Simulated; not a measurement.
System: C₄H₉N, net charge 0, singlet state. SMILES: C1(CCC1)N
Geometry: optimised at B3LYP-D3(BJ)/def2-TZVP.

HF/3-21G beside other levels, property by property. Conventions: atomisation electronic, to ground-state atoms; spin-orbit terms left out; non-relativistic; 6-31G* and kin with 6d, 5d where marked; no dispersion term unless named; valence correlation only; UHF or UKS for open shells. CBS(X,Y): correlation extrapolated as X^-3; Hartree-Fock from the larger set. The bracket is a focal-point correction in the basis named. First-principles rows: single points at B3LYP-D3(BJ) geometries, with unscaled harmonic terms from B3LYP/6-31G* at its own minima, enthalpies of formation by atomisation with measured atoms.

Measured values: CRC Handbook, as tabulated in the package chemicals; they hold spin-orbit and core effects, anharmonicity and other conformers. For NC1CCC1 (enthalpy of formation at 298 K) the tabulated value and CCSD(T)/CBS(aug-cc-pVTZ,aug-cc-pVQZ) part by 4.8 kcal/mol: another conformer or state, missing terms or a fault of the table's entry are possible. Coupled cluster is a level with limits of its own, used here on species with T1 under 0.025 (0.045 for open shells) and stable references: (a) RI-MP2/CBS(cc-pVTZ,cc-pVQZ)+[CCSD(T)-MP2]/cc-pVDZ; (b) CCSD(T)/CBS(aug-cc-pVTZ,aug-cc-pVQZ); (c) CCSD(T)/CBS(cc-pVTZ,cc-pVQZ).

```json
[
 {"property": "proton affinity at N (heteroatom site), enthalpy at 298 K, to [NH3+]C1CCC1 (kcal/mol)", "HF/3-21G": "234.5", "HF/6-31G*": "225.8", "PBE/def2-TZVPD": "219.3", "wB97X-V/def2-TZVPD": "221.1", "to compare with": "220.5 coupled cluster (c)"},
 {"property": "C-N bond dissociation enthalpy at 298 K, to [CH]1CCC1 + [NH2] (NH2) (kcal/mol)", "HF/3-21G": "55.7", "HF/6-31G*": "53.6", "PBE/def2-TZVPD": "84.1", "wB97X-V/def2-TZVPD": "87.0", "to compare with": "89.0 coupled cluster (a)"},
 {"property": "atomisation energy (kcal/mol)", "HF/3-21G": "908.7", "HF/6-31G*": "958.3", "PBE/def2-TZVPD": "1343.5", "wB97X-V/def2-TZVPD": "1321.8", "to compare with": "1315.9 coupled cluster (b)"},
 {"property": "enthalpy of formation at 298 K (kcal/mol)", "HF/3-21G": "421.9", "HF/6-31G*": "372.3", "PBE/def2-TZVPD": "-12.9", "wB97X-V/def2-TZVPD": "8.8", "to compare with": "9.8 measured"}
]
```

As the rows show:
- proton affinity at N (heteroatom site), enthalpy at 298 K, to [NH3+]C1CCC1: HF/3-21G lies 14.0 kcal/mol above coupled cluster.
- C-N bond dissociation enthalpy at 298 K, to [CH]1CCC1 + [NH2] (NH2): HF/3-21G lies 33.3 kcal/mol below coupled cluster.
- atomisation energy: HF/3-21G lies 407.2 kcal/mol below coupled cluster.
- enthalpy of formation at 298 K: HF/3-21G lies 412.1 kcal/mol above the measured value.

The properties are those with a value to compare with, at most eight drawn at random. No case is left out for the size of its miss. Left out are saddle points of the reference geometry, anions that the best level run finds unbound, excited spin states, species near biochemistry, cases with under five habitual levels, runs that failed or whose electronic state is in doubt, and table entries that another table contradicts.
